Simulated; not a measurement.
Born–Oppenheimer molecular dynamics of FH5SSi (8 atoms, charge 0, multiplicity 1). It starts at the highest image of a converged band, a first-order saddle point between two minima.

Theory: RKS PBE0/def2-SVP.

* ensemble: NVE (velocity Verlet)
* time step: 0.5 fs
* steps asked: 200
* starting velocities drawn for: 300 K
* seed: 4544

Frames 1 fs apart, positions in Å.

Velocities at 50 fs (Å/ps):

```
Si -3.99 -1.26 -9.11
F 4.76 3.21 16.49
H -23.33 -31.27 19.51
H 2.96 21.04 5.97
H -1.76 6.92 -15.62
S 0.46 -0.86 -2.01
H -1.32 -5.13 -15.13
H 30.13 10.42 12.06
```

```xyz
8
Properties=species:S:1:pos:R:3 time_fs=50 energy_less_start_eV=-0.436 T=863
Si -0.349 0.013 -0.292
F -0.049 0.220 2.075
H 0.941 -0.436 0.246
H -0.288 1.429 -0.684
H -0.574 -0.703 -1.602
S -2.499 -0.046 0.657
H -2.599 -1.394 0.762
H -1.016 0.192 2.095
8
Properties=species:S:1:pos:R:3 time_fs=51 energy_less_start_eV=-0.487 T=927
Si -0.353 0.011 -0.302
F -0.044 0.223 2.092
H 0.918 -0.469 0.265
H -0.285 1.452 -0.677
H -0.576 -0.697 -1.616
S -2.498 -0.047 0.655
H -2.600 -1.399 0.747
H -0.984 0.203 2.108
8
Properties=species:S:1:pos:R:3 time_fs=52 energy_less_start_eV=-0.504 T=950
Si -0.357 0.010 -0.311
F -0.040 0.227 2.109
H 0.895 -0.505 0.284
H -0.281 1.475 -0.667
H -0.578 -0.690 -1.628
S -2.497 -0.048 0.653
H -2.601 -1.402 0.731
H -0.955 0.213 2.121
8
Properties=species:S:1:pos:R:3 time_fs=53 energy_less_start_eV=-0.525 T=977
Si -0.362 0.009 -0.321
F -0.034 0.230 2.127
H 0.872 -0.544 0.301
H -0.277 1.495 -0.654
H -0.581 -0.684 -1.638
S -2.495 -0.050 0.651
H -2.601 -1.404 0.715
H -0.941 0.223 2.135
8
Properties=species:S:1:pos:R:3 time_fs=54 energy_less_start_eV=-0.579 T=1046
Si -0.368 0.008 -0.331
F -0.028 0.234 2.145
H 0.846 -0.584 0.315
H -0.272 1.510 -0.638
H -0.583 -0.678 -1.647
S -2.494 -0.051 0.648
H -2.600 -1.403 0.699
H -0.946 0.232 2.151
8
Properties=species:S:1:pos:R:3 time_fs=55 energy_less_start_eV=-0.630 T=1112
Si -0.374 0.007 -0.342
F -0.021 0.238 2.163
H 0.817 -0.625 0.327
H -0.266 1.517 -0.618
H -0.586 -0.672 -1.655
S -2.491 -0.052 0.646
H -2.599 -1.402 0.683
H -0.963 0.240 2.167
8
Properties=species:S:1:pos:R:3 time_fs=56 energy_less_start_eV=-0.656 T=1146
Si -0.380 0.007 -0.352
F -0.014 0.242 2.182
H 0.784 -0.665 0.335
H -0.259 1.517 -0.595
H -0.590 -0.666 -1.663
S -2.489 -0.053 0.643
H -2.598 -1.399 0.666
H -0.981 0.248 2.183
8
Properties=species:S:1:pos:R:3 time_fs=57 energy_less_start_eV=-0.681 T=1179
Si -0.386 0.006 -0.362
F -0.007 0.247 2.201
H 0.746 -0.703 0.338
H -0.251 1.509 -0.570
H -0.594 -0.660 -1.673
S -2.486 -0.054 0.640
H -2.596 -1.398 0.650
H -0.987 0.255 2.199
8
Properties=species:S:1:pos:R:3 time_fs=58 energy_less_start_eV=-0.731 T=1243
Si -0.393 0.006 -0.373
F -0.002 0.251 2.221
H 0.705 -0.740 0.338
H -0.242 1.495 -0.543
H -0.598 -0.653 -1.684
S -2.482 -0.056 0.637
H -2.594 -1.397 0.635
H -0.978 0.261 2.214
8
Properties=species:S:1:pos:R:3 time_fs=59 energy_less_start_eV=-0.794 T=1324
Si -0.400 0.006 -0.383
F 0.003 0.256 2.240
H 0.660 -0.774 0.335
H -0.231 1.477 -0.515
H -0.604 -0.647 -1.698
S -2.479 -0.057 0.634
H -2.592 -1.397 0.619
H -0.954 0.265 2.228
8
Properties=species:S:1:pos:R:3 time_fs=60 energy_less_start_eV=-0.833 T=1373
Si -0.408 0.005 -0.393
F 0.007 0.261 2.261
H 0.613 -0.807 0.329
H -0.218 1.458 -0.486
H -0.609 -0.639 -1.715
S -2.474 -0.058 0.630
H -2.589 -1.400 0.604
H -0.922 0.267 2.240
8
Properties=species:S:1:pos:R:3 time_fs=61 energy_less_start_eV=-0.833 T=1374
Si -0.415 0.004 -0.402
F 0.012 0.266 2.281
H 0.566 -0.838 0.321
H -0.202 1.442 -0.458
H -0.616 -0.630 -1.734
S -2.470 -0.059 0.627
H -2.587 -1.403 0.589
H -0.894 0.269 2.253
```

Of the whole run (100 fs, mean temperature of the second half 1362 K): The conserved energy stayed within 0.11 meV per atom of its start (net change 0.096 meV per atom), so the integration is sound. The kinetic energy rose, since the run started high on the potential surface and went downhill. It ends in pieces (FH + H4SSi), so much of that is their flight and rotation, not heat. A run of 0.1 ps of so small a system gives no equilibrium averages. The orbitals stay closed-shell, which can raise the energy where a bond breaks towards radicals; this wasn't checked here.

The run took 12 min on 1 thread of Arm Neoverse N1, with other jobs on the host, peak memory 0.16 GiB.
